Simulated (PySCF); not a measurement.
Compound: C4H10S.
Z-matrix (Å and degrees, PBE0-D3(BJ)/def2-SVP geometry), rows numbered from 1:
```
C 
C   1  1.5205
C   2  1.5238  1  113.11
C   3  1.5188  2  113.00  1  -179.82
S   4  1.8185  3  114.61  2  -176.84
H   1  1.1018  2  111.20  3   -59.60
H   1  1.1004  2  111.63  3  -179.81
H   1  1.1019  2  111.25  3    59.99
H   2  1.1045  1  109.62  3  -122.24
H   2  1.1044  1  109.65  3   122.09
H   3  1.1050  2  109.45  1   -57.91
H   3  1.1034  2  110.14  1    58.06
H   4  1.1018  3  111.19  2    58.41
H   4  1.1022  3  110.48  2   -59.51
H   5  1.3509  4   96.58  3   -64.33
```

The closed-shell ground state was solved at several levels (PySCF, density fitting, gas phase, non-relativistic).

| level | basis functions | HOMO (eV) | LUMO (eV) | gap (eV) | dipole (D) |
| --- | --- | --- | --- | --- | --- |
| PBE/pcSseg-1 | 142 | -5.47 | -0.27 | 5.20 | 1.80 |
| PBE0/pcSseg-1 | 142 | -6.75 | 0.65 | 7.40 | 1.87 |
| OPBE/pcSseg-1 | 142 | -5.47 | -0.10 | 5.37 | 1.86 |
| KT3/pcSseg-1 | 142 | -5.55 | -0.33 | 5.22 | 1.75 |
| B3LYP/pcSseg-1 | 142 | -6.49 | 0.38 | 6.87 | 1.78 |
| PBE0/def2-SVP | 124 | -6.57 | 1.06 | 7.63 | 1.71 |
| BHandHLYP/pcSseg-1 | 142 | -7.87 | 1.51 | 9.38 | 1.84 |
| PBE0/IGLO-III | 284 | -6.66 | 0.39 | 7.05 | 1.60 |
| PBE0/6-311+G(2d,p) | 203 | -6.74 | 0.10 | 6.84 | 1.84 |
| LC-wPBE/pcSseg-1 | 142 | -9.54 | 2.92 | 12.46 | 1.90 |
| B97-2/pcSseg-1 | 142 | -6.50 | 0.62 | 7.12 | 1.86 |
| KT2/pcSseg-1 | 142 | -5.56 | -0.35 | 5.21 | 1.79 |
| PBE0/cc-pVTZ | 294 | -6.73 | 0.54 | 7.27 | 1.79 |

(1) Estimate the row for PBE0/pcSseg-0, a basis of 69 functions; the other rows only guide the guess.

(2) How much does the basis alone move the frontier levels among the 6 PBE0 rows (the withheld one included)?

(3) In the pcSseg-1 basis, how does the gap go with the fixed share of exact exchange?

(4) How far do the dipole and the HOMO energy spread over the levels?

Answers

(1) HOMO -6.81 eV, LUMO 1.14 eV, gap 7.95 eV, dipole 2.22 D.

(2) The HOMO by 0.24 eV and the LUMO by 1.04 eV. By rising basis size (HOMO, LUMO in eV): pcSseg-0 -6.81, 1.14; def2-SVP -6.57, 1.06; pcSseg-1 -6.75, 0.65; 6-311+G(2d,p) -6.74, 0.10; IGLO-III -6.66, 0.39; cc-pVTZ -6.73, 0.54.

(3) PBE (0 %) 5.20 eV; KT2 (0 %) 5.21 eV; KT3 (0 %) 5.22 eV; OPBE (0 %) 5.37 eV; B3LYP (20 %) 6.87 eV; B97-2 (21 %) 7.12 eV; PBE0 (25 %) 7.40 eV; BHandHLYP (50 %) 9.38 eV. Each rise in the share widens the gap here.

(4) The dipole runs from 1.60 to 2.22 D (mean 1.83 D) and the HOMO from -9.54 to -5.47 eV.

One conformer stands for the species.

Time and hardware: 14 timed runs behind this (inputs of 15 atoms) took 4.5 to 44 s of wall time each (median 25 s), on one thread of Arm Neoverse V2 (where recorded). Among them: PBE0/pcSseg-0 NMR shielding, 4.5 s; BHandHLYP/pcSseg-1 NMR shielding, 12 s; PBE0/6-311+G(2d,p) NMR shielding, 23 s; PBE0/IGLO-III NMR shielding, 28 s; KT2/pcSseg-1 NMR shielding, 42 s; KT3/pcSseg-1 NMR shielding, 44 s. This isn't a like-for-like benchmark. Some hosts were shared with other jobs.
